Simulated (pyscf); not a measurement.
`[FH]` + `[F][SnH]([F])[F]` -> `[F][Sn]([F])([F])[F]` + `[H][H]`, a four-centre exchange (singlet surface; F–H, H–Sn broken, F–Sn, H–H formed). PySCF, gas phase, ωB97X-D3(BJ)/def2-SVP geometries. Energies in kcal/mol from the separated reactants.

Small-basis levels: PySCF, no dispersion term, spherical d functions. AM1 to PM7: differences of heats of formation from MOPAC. GFN2-xTB: tblite. Cost: rough CPU time at the saddle relative to B3LYP/6-31G*+LANL2DZ, from one job on a shared machine.

```
level                    barrier  reaction energy        cost
-----------------------  -------  ---------------  ----------
MP2/6-31G*+LANL2DZ          24.0            -25.1         0.2
BP86/6-31G*+LANL2DZ          ___            -20.8           1
B3LYP/6-311+G**+LANL2DZ     30.0             -2.5           1
PBE/def2-SVP                16.7             -2.4           2
B3LYP/def2-SVP              24.2             -1.0           1
GFN2-xTB                    40.8             +5.4           –
AM1                         39.0            -12.4           –
PM6                          ___            -31.3           –
PM7                         38.4            -19.3           –
ωB97M-D3(BJ)/def2-TZVP       ___             -0.4           –
```

Task: Complete the blanks.

Result: 
- BP86/6-31G*+LANL2DZ, barrier: 13.3
- PM6, barrier: 23.8
- ωB97M-D3(BJ)/def2-TZVP, barrier: 29.7

Against the last row the barrier runs from -16.5 (BP86/6-31G*+LANL2DZ) to +11.1 kcal/mol (GFN2-xTB). ωB97M-D3(BJ)/def2-TZVP has limits of its own. On the reactant side the descent ends in a bound adduct (not fully relaxed), 8.2 kcal/mol under the separated species and 36.6 kcal/mol under the saddle at ωB97X-D3(BJ)/def2-TZVP. One saddle was located; it need not be the lowest between these sides. Tin carries the def2 core potential in the def2 rows and that of LANL2DZ in the LANL2DZ rows, without spin-orbit coupling.
